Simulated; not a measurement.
in.yaml

```yaml
crystal:
  periodic: [false, false, false]
  atoms:
    - {symbol: B, position_ang: [0.000000, -0.342826, 2.296381]}
    - {symbol: Ga, position_ang: [0.000000, 0.098129, 0.439441]}
    - {symbol: Cl, position_ang: [0.000000, -0.089117, -1.661752]}
    - {symbol: H, position_ang: [0.000000, 0.023715, 3.421568]}
basis:
  gaussian: {orbitals: STO-3G, fitting: {mean_field: def2-universal-jkfit}}
total_charge: 1
magnetization: {spin_polarized: false, initial_magnetization: 3}
hamiltonian: {xc: r2scan}
correlation: {active_space: {window: {electrons: 5, orbitals: 5}}}
```

```sh
$ dft run in.yaml --threads 1 --pin off --events-out ev --progress --plain --max-ram 2393MiB
```

(1) How does this run end?

Results:

(1) Refused. The input was made wrong on purpose (active space on a functional), so the run isn't a sound calculation of what was asked.
```
Error: invalid value for `correlation.active_space`: it starts from restricted Hartree–Fock orbitals; set hamiltonian.xc: hf without magnetization.spin_polarized
```

Time and hardware: the calculation behind this (4 atoms in its input) lasted 0.03 s of wall time on one thread of Arm Neoverse V1. The host was shared, and the program was a development build.
